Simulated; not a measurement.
## Counterpoise correction, worked out

The pair of C2H6O (SMILES CCO, atoms 1–9) and C2H6S (SMILES CSC, atoms 10–18), both closed shells, in one local arrangement (a lower one may exist), relaxed at PBE0-D4/def2-TZVP:

C1  (0.287, -0.093, -2.890)
C2  (-0.553, 0.709, -1.919)
O3  (-0.961, -0.043, -0.799)
H4  (0.552, 0.507, -3.765)
H5  (-0.258, -0.977, -3.228)
H6  (1.216, -0.426, -2.418)
H7  (-1.471, 1.049, -2.406)
H8  (-0.005, 1.610, -1.606)
H9  (-0.165, -0.311, -0.311)
C10  (0.590, 1.072, 2.064)
S11  (1.134, -0.577, 1.600)
C12  (-0.258, -1.532, 2.218)
H13  (-0.358, 1.312, 1.581)
H14  (1.353, 1.771, 1.721)
H15  (0.495, 1.158, 3.148)
H16  (-1.185, -1.224, 1.730)
H17  (-0.062, -2.578, 1.981)
H18  (-0.349, -1.425, 3.300)
(Å)

Program: an electronic-structure code. Basis: def2-TZVPPD. Cores are frozen in the correlated methods.

CCSD(T) total energies in eV:

| system | geometry | basis functions | energy |
| --- | --- | --- | --- |
| pair | pair | all | -17203.61945 |
| C2H6O | as in the pair | all (partner as ghosts) | -4212.45225 |
| C2H6S | as in the pair | all (partner as ghosts) | -12990.94131 |
| C2H6O | as in the pair | its own | -4212.43627 |
| C2H6S | as in the pair | its own | -12990.91288 |
| C2H6O | free (PBE0-D4 minimum) | its own | -4212.44101 |
| C2H6S | free (PBE0-D4 minimum) | its own | -12990.91266 |

Work out the interaction energy with and without the counterpoise correction, the superposition error, and the binding energy from the relaxed fragments.

Without correction: -17203.61945 − (-4212.43627) − (-12990.91288) = -0.27030 eV.
With correction (each fragment in the whole basis): -17203.61945 − (-4212.45225) − (-12990.94131) = -0.22589 eV = -5.21 kcal/mol.
The superposition error is the difference, 0.04441 eV, 16 % of the uncorrected value: each fragment borrows its partner's functions.
Deformation from the free shapes: 0.00474 eV for C2H6O and -0.00022 eV for C2H6S (a small negative value is possible, since the free shapes are minima of another method).
Binding energy from relaxed fragments: -0.22589 + 0.00474 + (-0.00022) = -0.22137 eV = -5.10 kcal/mol (electronic, without zero-point energy; negative means bound). For comparison, the corrected interaction energy by CCSD(T) at an estimated basis limit (MP2 extrapolated from triple and quadruple zeta, plus CCSD(T) − MP2 in triple zeta) is -0.248 eV; triple zeta with the correction binds less.

The T1 diagnostic stays at or below 0.010.

For scale, one of the runs: CCSD(T)/def2-TZVPPD, 443 basis functions, launched by `dft run in.yaml --threads 2 --pin off --events-out ev --progress --plain --max-ram 22528MiB --backend cuda --devices 0, --max-vram 18GiB`. Time: 22 s of wall clock on 2 CPU threads of an AMD EPYC 7R13 and a share of one NVIDIA H100; the host was shared. Peak host memory: 2.1 GiB.
